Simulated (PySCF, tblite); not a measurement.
# C₃H₅F: bond homolysis, part 3 of 4

tblite 0.8.0 and PySCF 2.14.0. Atoms count from 0. The steps go on from the part before.

## (19) Infrared spectrum with GFN2-xTB

Job settings and geometry (Å):

```
{"job": {"kind": "ir", "xc": "GFN2-xTB", "basis": "xTB"}, "charge": 0, "multiplicity": 2}
C      1.203658     0.544000     0.168556
C      0.357277    -0.324695    -0.473047
C     -1.003995    -0.345453    -0.300664
H      0.823594     1.274312     0.861227
H      2.264829     0.524121     0.002050
H      0.791621    -1.039900    -1.161422
H     -1.486842     0.342977     0.370682
H     -1.628176    -1.044931    -0.825665
```

The log of the run:

```text
mode    cm-1     km/mol
  1     426.6      0.29
  2     511.8      3.48
  3     513.3      0.00
  4     761.8     45.29
  5     780.8      0.01
  6     909.7      0.14
  7     992.7     14.21
  8    1034.2      0.79
  9    1264.3      0.00
 10    1271.1      0.09
 11    1373.4      0.27
 12    1467.4      0.01
 13    1489.4      1.39
 14    3046.6     36.54
 15    3112.0      9.47
 16    3116.1     23.60
 17    3149.1     19.89
 18    3156.7     56.86
ZPE 169.731  H(298)-E 182.418  G(298)-E 105.377 kJ/mol  S 258.40 J/(mol K)
```

The strongest bands and the atoms that carry them (share of the mass-weighted mode):

```
cm⁻¹  km/mol                               atoms
 512     3.5           H7 31 %, H4 31 %, C1 26 %
 762    45.3  H3 16 %, H6 16 %, H4 15 %, H7 15 %
 993    14.2                    H5 70 %, C1 10 %
3047    36.5                             H5 91 %
3112     9.5           H6 43 %, H3 26 %, H7 17 %
3116    23.6  H3 41 %, H6 24 %, H4 18 %, H7 12 %
3149    19.9           H7 39 %, H4 27 %, H6 15 %
3157    56.9  H4 38 %, H7 25 %, H3 16 %, H6 11 %
```

## (20) Optimising the geometry at PBE0-D3(BJ)/def2-SVP

This step treats C₃H₅ radical, labelled `[CH2]C=C` (the label fixes atoms and charge, not where charge and spin sit).

The job, as its differences from that of step 19:

```diff
@@ -1,2 +1,2 @@
-{"job": {"kind": "ir", "xc": "GFN2-xTB", "basis": "xTB"}, "charge": 0, "multiplicity": 2}
+{"job": {"xc": "PBE0", "basis": "def2-SVP", "d3": "d3bj", "grid": 1, "kind": "geom"}, "charge": 0, "multiplicity": 2}
 C      1.203658     0.544000     0.168556
```

The log of the run:

```text
step   0  E = -117.02772486  max force = 0.012717
step   1  E = -117.02907000  max force = 0.002117
step   2  E = -117.02907817  max force = 0.000105
optimisation converged
```

Run time: 4.3 s. Hardware: 1 thread of Arm Neoverse V1, shared host.

Relaxation path:

```
step  energy from step 0 (eV)  largest force component (eV/Å)
   0                   0.0000                          0.6539
   1                  -0.0366                          0.1089
   2                  -0.0368                          0.0054
```

Distances of close pairs at the start and the end, largest changes first:

```
 bond  before (Å)  after (Å)  change (Å)
C0–H3       1.076      1.094      +0.018
C2–H6       1.076      1.094      +0.018
C0–H4       1.074      1.092      +0.017
C2–H7       1.074      1.092      +0.017
C1–H5       1.084      1.097      +0.013
C0–C1       1.372      1.385      +0.013
C1–C2       1.372      1.385      +0.013
```

The final coordinates are the input of the step that follows.

```
                         at the end point                  value
  point group (found at 0.08 Å tolerance)                    C2v
rotational constants (GHz, main isotopes)  54.452, 10.296, 8.658
                        dipole moment (D)                   0.05
                                     ⟨S²⟩                  0.792
```

## (21) Harmonic vibrations (C₃H₅ radical): PBE0-D3(BJ)/def2-SVP

Job settings and geometry (Å):

```
{"job": {"xc": "PBE0", "basis": "def2-SVP", "d3": "d3bj", "grid": 2, "kind": "hessian"}, "charge": 0, "multiplicity": 2}
C      1.216997     0.552553     0.172719
C      0.356030    -0.321664    -0.470617
C     -1.018828    -0.352345    -0.302920
H      0.838195     1.297947     0.878179
H      2.294030     0.524318    -0.004222
H      0.797140    -1.045692    -1.166534
H     -1.517941     0.344116     0.377233
H     -1.642540    -1.068547    -0.841570
```

The log of the run:

```text
coarse grid: 6360 points
cycle   1  E = -116.9907666595  dE =  9.018e-02  |g| = 1.631e-01  |ddm| = 1.936e+00
cycle   2  E = -116.9967943416  dE = -6.028e-03  |g| = 1.518e-01  |ddm| = 3.408e-01
cycle   3  E = -117.0102433787  dE = -1.345e-02  |g| = 2.020e-02  |ddm| = 1.665e-01
cycle   4  E = -117.0107410680  dE = -4.977e-04  |g| = 1.660e-02  |ddm| = 4.051e-02
cycle   5  E = -117.0109737923  dE = -2.327e-04  |g| = 4.376e-03  |ddm| = 2.058e-02
cycle   6  E = -117.0110238320  dE = -5.004e-05  |g| = 7.568e-04  |ddm| = 1.657e-02
cycle   7  E = -117.0110243535  dE = -5.215e-07  |g| = 1.825e-04  |ddm| = 1.489e-03
final grid: 60488 points
cycle   8  E = -117.0290746292  dE = -1.094e-05  |g| = 3.291e-03  |ddm| = 9.720e-03
cycle   9  E = -117.0290749295  dE = -3.003e-07  |g| = 3.257e-03  |ddm| = 6.556e-03
cycle  10  E = -117.0290809512  dE = -6.022e-06  |g| = 2.659e-04  |ddm| = 3.344e-03
cycle  11  E = -117.0290809858  dE = -3.456e-08  |g| = 5.281e-05  |ddm| = 2.508e-04
cycle  12  E = -117.0290809877  dE = -1.908e-09  |g| = 1.261e-05  |ddm| = 6.516e-05
cycle  13  E = -117.0290809879  dE = -1.885e-10  |g| = 4.064e-06  |ddm| = 2.501e-05
cycle  14  E = -117.0290809879  dE = -2.021e-11  |g| = 3.255e-06  |ddm| = 1.073e-05
converged SCF energy = -117.0290809879

mode    cm-1
  1     424.5
  2     531.6
  3     553.3
  4     782.1
  5     809.6
  6     922.5
  7    1010.2
  8    1035.7
  9    1213.5
 10    1266.8
 11    1398.7
 12    1502.8
 13    1516.8
 14    3164.1
 15    3166.2
 16    3172.7
 17    3279.8
 18    3280.9
ZPE 173.649  H(298)-E 186.185  G(298)-E 109.288 kJ/mol  S 257.91 J/(mol K)
```

Wall time 54 s (1 thread of Arm Neoverse V1, shared host); peak memory 1.1 GiB.

Zero-point energy 173.65 kJ/mol (xTB gave 169.73).

## (22) Single point (C3H5 radical): M06-2X/def2-TZVP

Geometry: PBE0-D3(BJ)/def2-SVP.

The job, as its differences from that of step 21:

```diff
@@ -1,2 +1,2 @@
-{"job": {"xc": "PBE0", "basis": "def2-SVP", "d3": "d3bj", "grid": 2, "kind": "hessian"}, "charge": 0, "multiplicity": 2}
+{"job": {"kind": "sp", "xc": "M06-2X", "basis": "def2-TZVP", "grid": 3}, "charge": 0, "multiplicity": 2}
 C      1.216997     0.552553     0.172719
```

The log of the run:

```text
coarse grid: 27904 points
cycle   1  E = -117.2179214428  dE =  2.206e-01  |g| = 1.463e-01  |ddm| = 1.328e+00
cycle   2  E = -117.2285918035  dE = -1.067e-02  |g| = 8.899e-02  |ddm| = 1.773e-01
cycle   3  E = -117.2330743317  dE = -4.483e-03  |g| = 2.630e-02  |ddm| = 8.042e-02
cycle   4  E = -117.2337470610  dE = -6.727e-04  |g| = 1.030e-02  |ddm| = 3.186e-02
cycle   5  E = -117.2338718713  dE = -1.248e-04  |g| = 5.666e-03  |ddm| = 1.257e-02
cycle   6  E = -117.2339318021  dE = -5.993e-05  |g| = 9.240e-04  |ddm| = 1.379e-02
cycle   7  E = -117.2339336079  dE = -1.806e-06  |g| = 1.866e-04  |ddm| = 2.580e-03
final grid: 91400 points
cycle   8  E = -117.2345755816  dE = -4.626e-06  |g| = 5.273e-04  |ddm| = 6.648e-03
cycle   9  E = -117.2345757285  dE = -1.469e-07  |g| = 3.292e-04  |ddm| = 7.435e-04
cycle  10  E = -117.2345757868  dE = -5.829e-08  |g| = 1.110e-04  |ddm| = 2.588e-04
cycle  11  E = -117.2345758044  dE = -1.758e-08  |g| = 5.137e-05  |ddm| = 1.723e-04
cycle  12  E = -117.2345758101  dE = -5.704e-09  |g| = 2.966e-05  |ddm| = 9.030e-05
converged SCF energy = -117.2345758101
```

It took 10 s on 1 thread of Arm Neoverse V1, shared host; peak memory 0.6 GiB.

## (23) Geometry optimisation with GFN2-xTB

This step treats C3H4F radical, labelled `[CH]=CCF` (the label fixes atoms and charge, not where charge and spin sit).

Job settings and geometry (Å):

```
{"job": {"kind": "relax", "xc": "GFN2-xTB", "basis": "xTB"}, "charge": 0, "multiplicity": 2}
C      1.318900     0.332200     0.319300
C      0.314400    -0.060900    -0.505000
C     -1.080200    -0.228500    -0.058100
F     -1.281700     0.114900     1.235000
H      2.328000     0.428200    -0.019600
H      0.518900    -0.324100    -1.538000
H     -1.748500     0.433300    -0.688200
H     -1.422000    -1.253900    -0.215900
```

The log of the run:

```text
step      E/eV     max force
  0    -354.89071    3.842
  1    -354.98674    3.593
  2    -355.06961    0.767
  3    -355.08091    0.511
  4    -355.10472    0.393
  5    -355.11097    0.404
  6    -355.12079    0.283
  7    -355.12515    0.172
  8    -355.12841    0.150
  9    -355.13043    0.122
 10    -355.13206    0.126
 11    -355.13324    0.118
 12    -355.13431    0.104
 13    -355.13532    0.091
 14    -355.13608    0.068
 15    -355.13651    0.055
 16    -355.13684    0.058
 17    -355.13720    0.065
 18    -355.13762    0.058
 19    -355.13800    0.059
 20    -355.13822    0.038
 21    -355.13831    0.027
 22    -355.13835    0.020
 23    -355.13838    0.009
```

Relaxation path:

```
step  energy from step 0 (eV)  largest force (eV/Å)
   0                   0.0000                3.8422
   1                  -0.0960                3.5927
   2                  -0.1789                0.7673
   3                  -0.1902                0.5107
   4                  -0.2140                0.3930
   5                  -0.2203                0.4039
   6                  -0.2301                0.2834
   7                  -0.2344                0.1724
   8                  -0.2377                0.1505
   9                  -0.2397                0.1221
  10                  -0.2414                0.1258
  11                  -0.2425                0.1185
  12                  -0.2436                0.1042
  13                  -0.2446                0.0907
  14                  -0.2454                0.0679
  15                  -0.2458                0.0551
  16                  -0.2461                0.0583
  17                  -0.2465                0.0647
  18                  -0.2469                0.0580
  19                  -0.2473                0.0586
  20                  -0.2475                0.0385
  21                  -0.2476                0.0268
  22                  -0.2476                0.0198
  23                  -0.2477                0.0090
```

Close pairs (by a distance rule), those that changed most:

```
 bond  before (Å)  after (Å)  change (Å)
C0–C1       1.358      1.289      -0.069
C2–H6       1.132      1.097      -0.035
C1–C2       1.474      1.507      +0.033
C2–F3       1.353      1.367      +0.014
C1–H5       1.085      1.098      +0.013
C0–H4       1.069      1.061      -0.008
C2–H7       1.092      1.097      +0.005
```

The final coordinates are the input of the step that follows.

## (24) Vibrational analysis with GFN2-xTB

Job settings and geometry (Å):

```
{"job": {"kind": "ir", "xc": "GFN2-xTB", "basis": "xTB"}, "charge": 0, "multiplicity": 2}
C      1.325985     0.303379     0.195761
C      0.337178    -0.079814    -0.536528
C     -1.092085    -0.219396    -0.078990
F     -1.254296     0.117292     1.235834
H      2.370028     0.487059     0.157426
H      0.435798    -0.350886    -1.596334
H     -1.746466     0.442070    -0.660946
H     -1.428462    -1.258497    -0.186546
```

The log of the run:

```text
mode    cm-1     km/mol
  1     115.1      0.19
  2     235.2      1.70
  3     514.5     23.82
  4     614.4     29.85
  5     699.0     21.66
  6     717.8      2.43
  7     930.7     18.03
  8     972.5      6.83
  9    1077.8     62.91
 10    1176.8     10.47
 11    1207.2      3.71
 12    1311.4     10.98
 13    1421.5      1.17
 14    1742.8      0.22
 15    2788.9     22.08
 16    2904.2     28.59
 17    2919.4     31.51
 18    3239.5      5.08
ZPE 147.073  H(298)-E 162.157  G(298)-E 74.386 kJ/mol  S 294.39 J/(mol K)
```

Which atoms move in the most intense modes:

```
cm⁻¹  km/mol                               atoms
 514    23.8           H4 51 %, C1 22 %, F3 13 %
 614    29.9           H4 35 %, H5 32 %, C1 11 %
 699    21.7  H4 29 %, C0 21 %, C1 20 %, C2 18 %
 931    18.0  C2 37 %, C1 20 %, H5 15 %, F3 14 %
1078    62.9           C2 45 %, F3 25 %, C1 13 %
2789    22.1                             H5 94 %
2904    28.6                    H7 46 %, H6 45 %
2919    31.5                    H6 48 %, H7 48 %
```

## (25) Optimising the geometry at PBE0-D3(BJ)/def2-SVP

This step treats C₃H₄F radical, labelled `[CH]=CCF` (the label fixes atoms and charge, not where charge and spin sit).

The job, as its differences from that of step 24:

```diff
@@ -1,2 +1,2 @@
-{"job": {"kind": "ir", "xc": "GFN2-xTB", "basis": "xTB"}, "charge": 0, "multiplicity": 2}
+{"job": {"xc": "PBE0", "basis": "def2-SVP", "d3": "d3bj", "grid": 1, "kind": "geom"}, "charge": 0, "multiplicity": 2}
 C      1.325985     0.303379     0.195761
```

The log of the run:

```text
step   0  E = -216.04756390  max force = 0.032652
step   1  E = -216.04971801  max force = 0.003593
step   2  E = -216.04976190  max force = 0.000425
step   3  E = -216.04976345  max force = 0.000162
optimisation converged
```

Run time: 9 s. Hardware: 1 thread of Arm Neoverse V1, shared host.

The steps of the relaxation:

```
step  energy from step 0 (eV)  largest force component (eV/Å)
   0                   0.0000                          1.6790
   1                  -0.0586                          0.1848
   2                  -0.0598                          0.0219
   3                  -0.0599                          0.0083
```

Close pairs (by a distance rule), those that changed most:

```
 bond  before (Å)  after (Å)  change (Å)
C0–H4       1.061      1.089      +0.028
C0–C1       1.289      1.313      +0.025
C1–C2       1.507      1.497      -0.010
C2–H7       1.097      1.106      +0.009
C2–H6       1.097      1.106      +0.009
C1–H5       1.098      1.104      +0.006
C2–F3       1.367      1.363      -0.004
```

The end geometry stands in the next job.

```
                         at the end point                 value
  point group (found at 0.08 Å tolerance)                    Cs
rotational constants (GHz, main isotopes)  19.038, 6.068, 4.739
                        dipole moment (D)                  2.23
                                     ⟨S²⟩                 0.767
```

## (26) Harmonic vibrations (C3H4F radical, [CH]=CCF): PBE0-D3(BJ)/def2-SVP

Job settings and geometry (Å):

```
{"job": {"xc": "PBE0", "basis": "def2-SVP", "d3": "d3bj", "grid": 2, "kind": "hessian"}, "charge": 0, "multiplicity": 2}
C      1.318413     0.315137     0.222435
C      0.312971    -0.075512    -0.527020
C     -1.102447    -0.222677    -0.062417
F     -1.246864     0.090328     1.255868
H      2.387407     0.487866     0.109507
H      0.480332    -0.325960    -1.589534
H     -1.761865     0.432317    -0.662484
H     -1.440819    -1.263521    -0.224113
```

The log of the run:

```text
coarse grid: 6824 points
cycle   1  E = -215.9717073718  dE =  3.212e-01  |g| = 3.328e-01  |ddm| = 2.021e+00
cycle   2  E = -215.9520666360  dE =  1.964e-02  |g| = 4.393e-01  |ddm| = 7.389e-01
cycle   3  E = -216.0168895865  dE = -6.482e-02  |g| = 4.399e-02  |ddm| = 4.433e-01
cycle   4  E = -216.0175839919  dE = -6.944e-04  |g| = 2.849e-02  |ddm| = 5.972e-02
cycle   5  E = -216.0180553763  dE = -4.714e-04  |g| = 9.712e-03  |ddm| = 3.578e-02
cycle   6  E = -216.0181512743  dE = -9.590e-05  |g| = 4.401e-03  |ddm| = 1.449e-02
cycle   7  E = -216.0181960186  dE = -4.474e-05  |g| = 2.229e-03  |ddm| = 1.097e-02
cycle   8  E = -216.0182242834  dE = -2.826e-05  |g| = 8.297e-04  |ddm| = 1.334e-02
cycle   9  E = -216.0182273942  dE = -3.111e-06  |g| = 4.826e-04  |ddm| = 4.791e-03
final grid: 66720 points
cycle  10  E = -216.0497677601  dE = -1.437e-05  |g| = 3.857e-03  |ddm| = 9.906e-03
cycle  11  E = -216.0497636779  dE =  4.082e-06  |g| = 5.180e-03  |ddm| = 7.613e-03
cycle  12  E = -216.0497744417  dE = -1.076e-05  |g| = 6.474e-04  |ddm| = 4.440e-03
cycle  13  E = -216.0497746616  dE = -2.200e-07  |g| = 1.486e-04  |ddm| = 7.854e-04
cycle  14  E = -216.0497746770  dE = -1.536e-08  |g| = 7.814e-05  |ddm| = 2.141e-04
cycle  15  E = -216.0497746833  dE = -6.381e-09  |g| = 3.105e-05  |ddm| = 1.148e-04
cycle  16  E = -216.0497746871  dE = -3.799e-09  |g| = 1.415e-05  |ddm| = 1.262e-04
cycle  17  E = -216.0497746883  dE = -1.181e-09  |g| = 4.264e-06  |ddm| = 9.180e-05
cycle  18  E = -216.0497746884  dE = -9.459e-11  |g| = 1.309e-06  |ddm| = 2.752e-05
converged SCF energy = -216.0497746884

mode    cm-1
  1     168.5
  2     244.4
  3     580.1
  4     598.4
  5     831.8
  6     834.9
  7     938.6
  8    1029.1
  9    1173.7
 10    1235.2
 11    1266.6
 12    1413.0
 13    1477.8
 14    1727.6
 15    3032.8
 16    3080.4
 17    3080.5
 18    3293.2
ZPE 155.554  H(298)-E 169.977  G(298)-E 83.519 kJ/mol  S 289.98 J/(mol K)
```

Wall time 80 s (1 thread of Arm Neoverse V1, shared host); peak memory 1.3 GiB.

Zero-point energy 155.55 kJ/mol (xTB gave 147.07).

## (27) Single point (C₃H₄F radical, [CH]=CCF): M06-2X/def2-TZVP

Geometry: PBE0-D3(BJ)/def2-SVP.

The job, as its differences from that of step 26:

```diff
@@ -1,2 +1,2 @@
-{"job": {"xc": "PBE0", "basis": "def2-SVP", "d3": "d3bj", "grid": 2, "kind": "hessian"}, "charge": 0, "multiplicity": 2}
+{"job": {"kind": "sp", "xc": "M06-2X", "basis": "def2-TZVP", "grid": 3}, "charge": 0, "multiplicity": 2}
 C      1.318413     0.315137     0.222435
```

The log of the run:

```text
coarse grid: 30728 points
cycle   1  E = -216.3937331492  dE =  4.526e-01  |g| = 3.317e-01  |ddm| = 1.479e+00
cycle   2  E = -216.3992500162  dE = -5.517e-03  |g| = 3.777e-01  |ddm| = 5.213e-01
cycle   3  E = -216.4425192128  dE = -4.327e-02  |g| = 4.015e-02  |ddm| = 2.770e-01
cycle   4  E = -216.4435764696  dE = -1.057e-03  |g| = 2.321e-02  |ddm| = 5.075e-02
cycle   5  E = -216.4439872563  dE = -4.108e-04  |g| = 1.082e-02  |ddm| = 2.890e-02
cycle   6  E = -216.4441295335  dE = -1.423e-04  |g| = 4.487e-03  |ddm| = 1.505e-02
cycle   7  E = -216.4441680601  dE = -3.853e-05  |g| = 2.198e-03  |ddm| = 1.015e-02
cycle   8  E = -216.4441796714  dE = -1.161e-05  |g| = 8.498e-04  |ddm| = 5.001e-03
cycle   9  E = -216.4441827828  dE = -3.111e-06  |g| = 3.444e-04  |ddm| = 3.113e-03
final grid: 95848 points
cycle  10  E = -216.4447110113  dE = -5.979e-06  |g| = 7.646e-04  |ddm| = 7.836e-03
cycle  11  E = -216.4447112008  dE = -1.894e-07  |g| = 6.480e-04  |ddm| = 1.005e-03
cycle  12  E = -216.4447113331  dE = -1.323e-07  |g| = 1.445e-04  |ddm| = 5.811e-04
cycle  13  E = -216.4447113609  dE = -2.786e-08  |g| = 5.874e-05  |ddm| = 2.351e-04
cycle  14  E = -216.4447113681  dE = -7.173e-09  |g| = 3.378e-05  |ddm| = 1.051e-04
converged SCF energy = -216.4447113681
```

It took 16 s on 1 thread of Arm Neoverse V1, shared host; peak memory 0.69 GiB.

## (28) Bond homolysis: M06-2X/def2-TZVP

This step combines the energies above: geometries from PBE0-D3(BJ)/def2-SVP, zero-point and thermal terms from PBE0-D3(BJ)/def2-SVP.

Job settings and geometry (Å):

```
{"job": {"kind": "bd", "cap": 8, "geom": {"xc": "PBE0", "basis": "def2-SVP", "d3": "d3bj", "grid": 1}, "hess": 1, "level": {"xc": "M06-2X", "basis": "def2-TZVP", "grid": 3}}, "charge": 0, "multiplicity": 1}
C      1.302656     0.338271     0.324627
C      0.325110    -0.069521    -0.481969
C     -1.097641    -0.220917    -0.061260
F     -1.279240     0.100315     1.255610
H      1.095045     0.589538     1.367650
H      2.331180     0.432043    -0.030929
H      0.529940    -0.322415    -1.529172
H     -1.748957     0.427513    -0.677201
H     -1.433482    -1.262906    -0.220898
```

Output (the driver's rows laid out field by field):

```text
homolysis bond by bond, M06-2X/def2-TZVP // PBE0-D3(BJ)/def2-SVP

row 1
  atoms                   1 6
  elements                C H
  length                  1.0966
  fragments               formula C3H4F, charge 0, multiplicity 2, smiles C=[C]CF, kept yes, pieces 1, point_group C1, largest_spin C 1.004; formula H, charge 0, multiplicity 2, smiles [H], kept yes, pieces 1
  electronic              481.38
  zero_kelvin             444.47
  enthalpy                451.38
  free_energy             414.02

row 2
  atoms                   2 7
  elements                C H
  length                  1.1064
  fragments               formula C3H4F, charge 0, multiplicity 2, smiles C=C[CH]F, kept yes, pieces 1, point_group Cs, largest_spin C 0.65; formula H, charge 0, multiplicity 2, smiles [H], kept yes, pieces 1
  electronic              380.38
  zero_kelvin             344.25
  enthalpy                350.19
  free_energy             315.4

row 3
  atoms                   1 2
  elements                C C
  length                  1.4914
  fragments               formula C2H3, charge 0, multiplicity 2, smiles [CH]=C, kept yes, pieces 1, point_group Cs, largest_spin C 1.057; formula CH2F, charge 0, multiplicity 2, smiles [CH2]F, kept yes, pieces 1, point_group Cs, largest_spin C 0.981
  electronic              449.1
  zero_kelvin             418.32
  enthalpy                425.24
  free_energy             369.7

row 4
  atoms                   2 3
  elements                C F
  length                  1.3676
  fragments               formula C3H5, charge 0, multiplicity 2, smiles [CH2]C=C, kept yes, pieces 1, point_group C2v, largest_spin C 0.649; formula F, charge 0, multiplicity 2, smiles [F], kept yes, pieces 1
  electronic              428.28
  zero_kelvin             409.69
  enthalpy                414.21
  free_energy             373.94

row 5
  atoms                   0 4
  elements                C H
  length                  1.0928
  fragments               formula C3H4F, charge 0, multiplicity 2, smiles [CH]=CCF, kept yes, pieces 1, point_group Cs, largest_spin C 1.066; formula H, charge 0, multiplicity 2, smiles [H], kept yes, pieces 1
  electronic              495.1
  zero_kelvin             458.41
  enthalpy                464.82
  free_energy             428.63
```

Run time: 8.4 min. Hardware: 1 thread of Arm Neoverse V1, shared host; peak memory 0.69 GiB.

Some single points behind these values are not shown above.

Dissociation energies (kJ/mol, gas phase, 298 K for the thermal columns):

```
 bond        fragments  electronic  enthalpy  free energy
C1–H6    C=[C]CF + [H]       481.4     451.4        414.0
C2–H7   C=C[CH]F + [H]       380.4     350.2        315.4
C1–C2  [CH]=C + [CH2]F       449.1     425.2        369.7
C2–F3   [CH2]C=C + [F]       428.3     414.2        373.9
C0–H4   [CH]=CCF + [H]       495.1     464.8        428.6
```

(Part 3 of 4 ends here.)
